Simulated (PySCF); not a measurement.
**BCCD(T)/STO-6G run of CHP (methylidynephosphane)**

What is the energy change on altering one bond length of CHP (methylidynephosphane) at BCCD(T)/STO-6G? The job is set up through a Python script.

The results are computed with PySCF 2.14.0.

12 further runs of the same task are left out: 1 that didn't finish, 11 set aside as unsound or not needed.

## 1. Starting point

The species is CHP (3 atoms), meant as a singlet with charge 0. As SMILES, `C#P`. Geometry: relaxed at GFN2-xTB.

Bond lengths: C1–P2 1.547 Å, C1–H3 1.056 Å. Angles: P2–C1–H3 179.7°.

## 2. The energy at BCCD(T)/STO-6G

Input file job.py:

```python
from pyscf import gto, scf, cc
from pyscf.cc.bccd import bccd_kernel_

mol = gto.M(
    atom='C -0.137100 0.059840 -0.066440; P 1.149220 -0.512680 0.574210; H -1.012120 0.452840 -0.507770',
    spin=0,
    max_memory=1860,
    verbose=3,
    basis='sto-6g',
)

calc0 = scf.RHF(mol)
calc0.conv_tol = 1e-10
calc0.kernel()
if not calc0.converged:
    calc0 = calc0.newton().run(calc0.mo_coeff, calc0.mo_occ)

mycc = cc.CCSD(calc0, frozen=6).run()
mycc = bccd_kernel_(mycc, diis=True)
e_t = mycc.ccsd_t()
etot = mycc.e_tot + e_t
print('E = %.10f Eh' % etot)
```

Launch:

```bash
$ OMP_NUM_THREADS=1 python job.py
```

Standard output:

```text
converged SCF energy = -377.790570163136
E(CCSD) = -377.9594209685681  E_corr = -0.1688508054321505
BCCD loop starts.

******** <class 'pyscf.cc.ccsd.CCSD'> ********
CC2 = 0
CCSD nocc = 5, nmo = 9
frozen orbitals 6
max_cycle = 50
direct = 0
conv_tol = 1e-07
conv_tol_normt = 1e-05
diis_space = 6
diis_start_cycle = 0
diis_start_energy_diff = 1e+09
Init E_corr(CCSD) = -0.16883228312576
cycle = 1  E_corr(CCSD) = -0.169468255329827  dE = -0.000635972204  norm(t1,t2) = 0.0112916
cycle = 2  E_corr(CCSD) = -0.169193543542682  dE = 0.000274711787  norm(t1,t2) = 0.00241357
cycle = 3  E_corr(CCSD) = -0.16923303280259  dE = -3.94892599e-05  norm(t1,t2) = 0.0008786
cycle = 4  E_corr(CCSD) = -0.169200240964124  dE = 3.27918385e-05  norm(t1,t2) = 0.000212166
cycle = 5  E_corr(CCSD) = -0.169200791747459  dE = -5.50783335e-07  norm(t1,t2) = 5.92813e-05
cycle = 6  E_corr(CCSD) = -0.16920026776941  dE = 5.23978049e-07  norm(t1,t2) = 7.72879e-06
cycle = 7  E_corr(CCSD) = -0.169199928911643  dE = 3.38857768e-07  norm(t1,t2) = 2.40649e-06
cycle = 8  E_corr(CCSD) = -0.169199797521233  dE = 1.3139041e-07  norm(t1,t2) = 8.24499e-07
cycle = 9  E_corr(CCSD) = -0.169199701157363  dE = 9.63638692e-08  norm(t1,t2) = 4.1894e-07
CCSD converged
E(CCSD) = -377.9593550413919  E_corr = -0.1691997011573634
BCC iter:    0  E:    -377.959355041392  dE:    6.593e-05  |t1|:    4.606e-04

******** <class 'pyscf.cc.ccsd.CCSD'> ********
CC2 = 0
CCSD nocc = 5, nmo = 9
frozen orbitals 6
max_cycle = 50
direct = 0
conv_tol = 1e-07
conv_tol_normt = 1e-05
diis_space = 6
diis_start_cycle = 0
diis_start_energy_diff = 1e+09
Init E_corr(CCSD) = -0.169190647074473
cycle = 1  E_corr(CCSD) = -0.169175787664409  dE = 1.48594101e-05  norm(t1,t2) = 0.000649203
cycle = 2  E_corr(CCSD) = -0.169181860955111  dE = -6.0732907e-06  norm(t1,t2) = 0.000143451
cycle = 3  E_corr(CCSD) = -0.169181469398497  dE = 3.91556614e-07  norm(t1,t2) = 3.25729e-05
cycle = 4  E_corr(CCSD) = -0.169181801226329  dE = -3.31827832e-07  norm(t1,t2) = 7.4015e-06
cycle = 5  E_corr(CCSD) = -0.169181899635561  dE = -9.84092329e-08  norm(t1,t2) = 1.10713e-06
CCSD converged
E(CCSD) = -377.959356776767  E_corr = -0.1691818996355615
BCC iter:    1  E:    -377.959356776767  dE:   -1.735e-06  |t1|:    1.433e-04

******** <class 'pyscf.cc.ccsd.CCSD'> ********
CC2 = 0
CCSD nocc = 5, nmo = 9
frozen orbitals 6
max_cycle = 50
direct = 0
conv_tol = 1e-07
conv_tol_normt = 1e-05
diis_space = 6
diis_start_cycle = 0
diis_start_energy_diff = 1e+09
Init E_corr(CCSD) = -0.169182321315782
cycle = 1  E_corr(CCSD) = -0.169183496570141  dE = -1.17525436e-06  norm(t1,t2) = 0.000179655
cycle = 2  E_corr(CCSD) = -0.169183018292839  dE = 4.78277301e-07  norm(t1,t2) = 3.78535e-05
cycle = 3  E_corr(CCSD) = -0.16918309449423  dE = -7.62013907e-08  norm(t1,t2) = 9.12442e-06
CCSD converged
E(CCSD) = -377.9593564871064  E_corr = -0.1691830944942302
BCC iter:    2  E:    -377.959356487106  dE:    2.897e-07  |t1|:    7.161e-06
CCSD(T) correction = -0.00143336756021715
E = -377.9607898547 Eh
```

Run time: 1.1 s. Hardware: 1 thread of Arm Neoverse V1, shared host; peak memory 0.098 GiB.

## 3. The distorted shape at the same level

Input file input.py:

```python
from pyscf import gto, cc
from pyscf.cc.bccd import bccd_kernel_

mol = gto.M(
    atom='''
C    0.037941  -0.018777   0.021845
P    1.324261  -0.591297   0.662495
H   -1.012120   0.452840  -0.507770
''',
    basis='sto-6g',
    max_memory=1860,
    verbose=4,
    spin=0,
)

mf = mol.RHF()
mf.conv_tol = 1e-10
mf.kernel()
if not mf.converged:
    mf = mf.newton().run(mf.mo_coeff, mf.mo_occ)

mycc = cc.CCSD(mf, frozen=6).run()
mycc = bccd_kernel_(mycc, diis=True)
e_t = mycc.ccsd_t()
etot = mycc.e_tot + e_t
print('Final energy', etot)
```

Launch:

```bash
$ OMP_NUM_THREADS=1 python input.py
```

Standard output:

```text
PySCF version 2.14.0

[INPUT] num. atoms = 3
[INPUT] num. electrons = 22
[INPUT] charge = 0
[INPUT] spin (= nelec alpha-beta = 2S) = 0
[INPUT] symmetry False subgroup None
[INPUT] Mole.unit = angstrom
[INPUT] Symbol           X                Y                Z      unit          X                Y                Z       unit  Magmom
[INPUT]  1 C      0.037941000000  -0.018777000000   0.021845000000 AA    0.071698098892  -0.035483387441   0.041281067191 Bohr   0.0
[INPUT]  2 P      1.324261000000  -0.591297000000   0.662495000000 AA    2.502490607443  -1.117389388277   1.251934108894 Bohr   0.0
[INPUT]  3 H     -1.012120000000   0.452840000000  -0.507770000000 AA   -1.912629605195   0.855743578248  -0.959546234270 Bohr   0.0

nuclear repulsion = 36.1150149787202
number of shells = 9
number of NR pGTOs = 90
number of NR cGTOs = 15
basis = sto-6g
ecp = {}

******** <class 'pyscf.scf.hf.RHF'> ********
method = RHF
initial guess = minao
damping factor = 0
level_shift factor = 0
DIIS = <class 'pyscf.scf.diis.CDIIS'>
diis_start_cycle = 1
diis_space = 8
diis_damp = 0
SCF conv_tol = 1e-10
SCF conv_tol_grad = None
SCF max_cycles = 50
direct_scf = True
direct_scf_tol = 1e-13
Set gradient conv threshold to 1e-05
Initial guess from minao.
init E= -377.571671983615
  HOMO = -0.216009644754866  LUMO = 0.132920865056567  gap/eV = 9.49488
cycle= 1 E= -377.746056297306  delta_E= -0.174  |g|= 0.204  |ddm|= 2.44
  HOMO = -0.261871105222877  LUMO = 0.292675475253151  gap/eV = 15.08998
[... 15 lines left out ...]
converged SCF energy = -377.764660503226
[... 12 lines left out ...]
Init t2, MP2 energy = -377.940098222721  E_corr(MP2) -0.175437719495161
[... 13 lines left out ...]
CCSD converged
[... 25 lines left out ...]
CCSD converged
[... 3 lines left out ...]
******** <class 'pyscf.cc.ccsd.CCSD'> ********
CC2 = 0
CCSD nocc = 5, nmo = 9
frozen orbitals 6
max_cycle = 50
direct = 0
conv_tol = 1e-07
conv_tol_normt = 1e-05
diis_space = 6
diis_start_cycle = 0
diis_start_energy_diff = 1e+09
Init E_corr(CCSD) = -0.178741311654847
cycle = 1  E_corr(CCSD) = -0.178726231384522  dE = 1.50802703e-05  norm(t1,t2) = 0.00255316
cycle = 2  E_corr(CCSD) = -0.178734818395221  dE = -8.5870107e-06  norm(t1,t2) = 0.000531852
cycle = 3  E_corr(CCSD) = -0.178733037701198  dE = 1.78069402e-06  norm(t1,t2) = 0.000144639
cycle = 4  E_corr(CCSD) = -0.178734163216261  dE = -1.12551506e-06  norm(t1,t2) = 2.02325e-05
cycle = 5  E_corr(CCSD) = -0.178734159613227  dE = 3.6030342e-09  norm(t1,t2) = 2.7541e-06
CCSD converged
E(CCSD) = -377.9428733515956  E_corr = -0.178734159613227
BCC iter:    1  E:    -377.942873351596  dE:    1.506e-06  |t1|:    5.720e-04

******** <class 'pyscf.cc.ccsd.CCSD'> ********
CC2 = 0
CCSD nocc = 5, nmo = 9
frozen orbitals 6
max_cycle = 50
direct = 0
conv_tol = 1e-07
conv_tol_normt = 1e-05
diis_space = 6
diis_start_cycle = 0
diis_start_energy_diff = 1e+09
Init E_corr(CCSD) = -0.178733407257929
cycle = 1  E_corr(CCSD) = -0.178734053720193  dE = -6.46462264e-07  norm(t1,t2) = 0.000695561
cycle = 2  E_corr(CCSD) = -0.178733152648384  dE = 9.0107181e-07  norm(t1,t2) = 0.000149561
cycle = 3  E_corr(CCSD) = -0.178733749897208  dE = -5.97248825e-07  norm(t1,t2) = 3.78598e-05
cycle = 4  E_corr(CCSD) = -0.178733672802245  dE = 7.70949634e-08  norm(t1,t2) = 2.6756e-06
CCSD converged
E(CCSD) = -377.9428740342489  E_corr = -0.1787336728022449
BCC iter:    2  E:    -377.942874034249  dE:   -6.827e-07  |t1|:    1.654e-05

******** <class 'pyscf.cc.ccsd.CCSD'> ********
CC2 = 0
CCSD nocc = 5, nmo = 9
frozen orbitals 6
max_cycle = 50
direct = 0
conv_tol = 1e-07
conv_tol_normt = 1e-05
diis_space = 6
diis_start_cycle = 0
diis_start_energy_diff = 1e+09
Init E_corr(CCSD) = -0.178733767402646
cycle = 1  E_corr(CCSD) = -0.178733985428868  dE = -2.18026222e-07  norm(t1,t2) = 1.78971e-05
cycle = 2  E_corr(CCSD) = -0.178733965541106  dE = 1.9887762e-08  norm(t1,t2) = 4.30335e-06
CCSD converged
E(CCSD) = -377.9428741076845  E_corr = -0.1787339655411061
BCC iter:    3  E:    -377.942874107684  dE:   -7.344e-08  |t1|:    6.710e-07
CCSD(T) correction = -0.00164252512704043
Final energy -377.9445166328114
```

It took 1.3 s on 1 thread of Arm Neoverse V1, shared host; peak memory 0.11 GiB.

## 4. Summary of results

At BCCD(T)/STO-6G, 6 core orbitals frozen:

| quantity | value |
| --- | --- |
| first shape: total energy | -377.96079 Eh |
| first shape: correlation energy (6 core orbitals frozen) | -170.2 mEh |
| first shape: (T) correction | -1.43 mEh |
| distorted shape: total energy | -377.94452 Eh |
| distorted shape: correlation energy (6 core orbitals frozen) | -179.9 mEh |
| distorted shape: (T) correction | -1.64 mEh |
| energy change with the C1–H3 bond stretched from 1.056 to 1.267 Å | 0.443 eV |

With the C1–H3 bond stretched from 1.056 to 1.267 Å the energy rises by 0.44 eV (42.7 kJ/mol). The first shape isn't relaxed at this level, so the change isn't measured from a minimum. The minimal basis adds a large error of its own. The triples (first shape) make up 0.8 % of the correlation energy. The triples (distorted shape) make up 0.9 % of the correlation energy.
